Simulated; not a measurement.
Input file:

```yaml
crystal:
  periodic: [false, false, false]
  atoms:
    - {symbol: W, position_ang: [-0.000180, 0.006787, 0.158673]}
    - {symbol: N, position_ang: [-0.001013, -0.147054, -1.905760]}
    - {symbol: H, position_ang: [0.046951, 0.805556, -2.457462]}
basis:
  gaussian: {orbitals: def2-SVP}
magnetization: {spin_polarized: false, initial_magnetization: 6}
correlation: {method: ccsd, electrons: valence}
```

```sh
$ dft run in.yaml --threads 1 --pin off --events-out ev --progress --plain --max-ram 2393MiB
```

Output:

```
512 factors; integrals over basis functions are off by at most 8.5e-4 eV
mean field evaluation 1: about -3298.5657 eV, gradient 1.6e1 eV
mean field evaluation 2: about -3298.5714 eV, gradient 1.6e1 eV
mean field evaluation 4: about -3299.8908 eV, gradient 3.1e0 eV
mean field evaluation 8: about -3299.9418 eV, gradient 1.9e-1 eV
mean field evaluation 16: about -3299.9279 eV, gradient 8.0e-1 eV
mean field evaluation 32: about -3299.4277 eV, gradient 6.2e-1 eV
mean field evaluation 64: about -3299.3772 eV, gradient 3.7e-4 eV
mean field evaluation 96: about -3298.6356 eV, gradient 4.5e-2 eV
mean field evaluation 128: about -3298.7879 eV, gradient 2.8e-1 eV
mean field evaluation 160: about -3297.8288 eV, gradient 3.5e-1 eV
mean field evaluation 192: about -3298.0523 eV, gradient 6.7e-1 eV
mean field evaluation 224: about -3296.6908 eV, gradient 3.2e0 eV
mean field evaluation 256: about -3295.5814 eV, gradient 1.0e1 eV
mean field evaluation 288: about -3297.4610 eV, gradient 5.7e-4 eV
mean field evaluation 320: about -3298.8762 eV, gradient 1.1e1 eV
mean field -3299.94205267 eV, -121.2706336547 hartree, gradient 3.9e-6 eV, S^2 12.000000; 18 other end points of the search recorded, 0 dependent functions left out
mean field evaluation 352: about -3300.0262 eV, gradient 1.6e0 eV
mean field evaluation 384: about -3299.6624 eV, gradient 7.3e-1 eV
determinant -3299.94205267 eV, -121.2706336547 hartree, with singles and doubles -3309.56446285 eV, -121.6242507065 hartree
determinant -3299.37718408 eV, -121.2498751169 hartree, with singles and doubles -3308.95228088 eV, -121.6017534339 hartree
determinant -3298.78870472 eV, -121.2282488990 hartree, with singles and doubles -3308.20671545 eV, -121.5743544096 hartree
determinant -3298.63578068 eV, -121.2226290444 hartree, with singles and doubles -3308.00984427 eV, -121.5671195275 hartree
determinant -3298.59004518 eV, -121.2209482959 hartree, with singles and doubles -3308.14162904 eV, -121.5719625282 hartree
determinant -3298.01216205 eV, -121.1997114825 hartree, with singles and doubles -3307.37657345 eV, -121.5438472539 hartree
determinant -3297.82664502 eV, -121.1928938572 hartree, with singles and doubles -3307.14310980 eV, -121.5352676232 hartree
determinant -3297.82604478 eV, -121.1928717988 hartree, with singles and doubles -3307.14157792 eV, -121.5352113274 hartree
determinant -3297.46096423 eV, -121.1794553361 hartree, with singles and doubles -3306.81136589 eV, -121.5230762592 hartree
determinant -3296.98196596 eV, -121.1618524744 hartree, with singles and doubles -3306.29927461 eV, -121.5042572517 hartree
1 core orbitals not correlated: weight in the atoms' cores, before any rotation towards them, 1.000 or more for the frozen orbitals, at most 0.000 for the correlated occupied ones
reference -3299.94205267 eV, -121.2706336547 hartree; 13, 7 occupied and 37, 43 virtual orbitals, 512 factors
second order -9.03876704 eV of doubles, -0.16075508 eV of singles
cycle   1  -9.62475278 eV  change   -2.3e-3 eV  update   3.5e-3
cycle   2  -9.62506374 eV  change   -3.1e-4 eV  update   2.9e-3
cycle   3  -9.62604127 eV  change   -9.8e-4 eV  update   2.1e-3
cycle   4  -9.62805684 eV  change   -2.0e-3 eV  update   1.1e-3
cycle   5  -9.62904298 eV  change   -9.9e-4 eV  update   6.2e-4
cycle   6  -9.62883009 eV  change    2.1e-4 eV  update   4.0e-4
cycle   7  -9.62865928 eV  change    1.7e-4 eV  update   2.2e-4
cycle   8  -9.62841107 eV  change    2.5e-4 eV  update   1.1e-4
cycle   9  -9.62838298 eV  change    2.8e-5 eV  update   6.1e-5
cycle  10  -9.62844976 eV  change   -6.7e-5 eV  update   3.3e-5
cycle  11  -9.62847105 eV  change   -2.1e-5 eV  update   1.8e-5
Total energy: -3309.57052373 eV, -121.6244734394 hartree
```

Ran on 1 thread of Intel Xeon Platinum 8488C, shared host: 22 s wall, 0.21 GiB peak host memory.
